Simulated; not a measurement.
Input file for the program: R-PBE/cc-pV(T+d)Z on HCl, a point of a bond scan (R = 1.282 Å). Files ending in .json are basis or fitting sets from the Basis Set Exchange.

Input:
```yaml
crystal:
  periodic: [false, false, false]
  atoms:
    - {symbol: Cl, position_ang: [-0.00000000, -0.00000000, -0.07122300]}
    - {symbol: H, position_ang: [0.00000000, 0.00000000, 1.21079104]}
basis:
  gaussian:
    orbitals: cc-pV_T+d_Z.json
    pivot_positions_ang: [[-0.00000000, -0.00000000, -0.07122300], [0.00000000, 0.00000000, 1.21079104]]
hamiltonian:
  xc: {name: PBE}
scf: {lower_state_search: off}
output: {orbitals: {seedname: ./end}}
```

The head of its log:

```
WARN dft: RAYON_NUM_THREADS=1 ignored (pool sized by the plan → 1); use --threads N
Functional definition: PBE
these checks for a lower state are left out or cut short: stability, starts, cluster_reference, orbital_swaps, neighbouring_geometries, increment
integrals: 0.01 GiB planned
377 factors; their error is unknown
mean field: 0.09 GiB planned
mean field evaluation 1: about -12534.1820 eV, gradient 1.1e1 eV
mean field evaluation 2: about -12534.1758 eV, gradient 1.3e1 eV
```

Q: Predict the final total energy.

A: -460.6345 hartree.
